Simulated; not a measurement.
Program: an electronic-structure code.

Input file:

```yaml
crystal:
  periodic: [false, false, false]
  atoms:
    - { symbol: B, position_ang: [-0.009372, 0.110192, -0.321639] }
    - { symbol: H, position_ang: [0.123837, -0.112155, 0.841497] }
    - { symbol: H, position_ang: [0.910766, 0.412353, -1.015599] }
    - { symbol: "N", position_ang: [-1.275103, 0.014072, -0.885582] }
    - { symbol: H, position_ang: [-2.102264, -0.23402, -0.362022] }
    - { symbol: H, position_ang: [-1.465546, 0.192349, -1.861284] }
    - { symbol: H, position_ang: [-0.096718, -0.382789, 3.994629] }
magnetization:
  spin_polarized: true
  initial_magnetization: 1
basis:
  gaussian: { orbitals: def2-mTZVP }
hamiltonian:
  xc: b3lyp
neb:
  order_check: false
  images: 7
  f_tol: 0.5
  max_iterations: 8
  final_atoms:
    - { symbol: B, position: [-0.16042029, -0.06640936, -0.64903041] }
    - { symbol: H, position: [0.25965742, -0.29618707, 2.81650548] }
    - { symbol: H, position: [0.84635027, 0.41834577, -1.0568053] }
    - { symbol: "N", position: [-1.39106219, 0.02869673, -1.25864408] }
    - { symbol: H, position: [-2.23136225, -0.3942881, -0.88873998] }
    - { symbol: H, position: [-1.55932515, 0.53008458, -2.12610301] }
    - { symbol: H, position: [0.32176219, -0.22024056, 3.55281731] }
  initial_path: idpp
```

Run as:

```bash
$ dft run input.yaml --threads 1 --pin off --max-ram 2048MiB --backend cpu --events-out ev --progress --plain --runs-dir out
```

**Question.** What happens when this is run?

**Answer.** The program refused the input.

```
Error: 7 input errors — fix all and re-run
  1. invalid value for `neb.final_atoms`: atom 0 takes position alone, and under basis.gaussian position_ang alone
  2. invalid value for `neb.final_atoms`: atom 1 takes position alone, and under basis.gaussian position_ang alone
  3. invalid value for `neb.final_atoms`: atom 2 takes position alone, and under basis.gaussian position_ang alone
  4. invalid value for `neb.final_atoms`: atom 3 takes position alone, and under basis.gaussian position_ang alone
  5. invalid value for `neb.final_atoms`: atom 4 takes position alone, and under basis.gaussian position_ang alone
  6. invalid value for `neb.final_atoms`: atom 5 takes position alone, and under basis.gaussian position_ang alone
  7. invalid value for `neb.final_atoms`: atom 6 takes position alone, and under basis.gaussian position_ang alone
```

Run time: the B3LYP/def2-mTZVP path search behind this (7 atoms in its input) lasted 0.03 s of wall time on one thread of Arm Neoverse V1. The host was shared with other jobs. The program was a development build.
